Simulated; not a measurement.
Input:

Input:
```yaml
crystal:
  periodic: [false, false, false]
  atoms:
    - {symbol: S, position_ang: [-0.00000000, -0.00000000, -0.07925565]}
    - {symbol: H, position_ang: [0.00000000, 0.00000000, 1.26809037]}
basis:
  gaussian:
    orbitals: def2-TZVPD
hamiltonian:
  xc: {name: SVWN5}
magnetization: {spin_polarized: true, initial_magnetization: 1}
output: {forces: true}
```

Q: Predict the final energy.

A: -397.36402 Eh (SVWN5/def2-TZVPD). The basis has 55 functions.
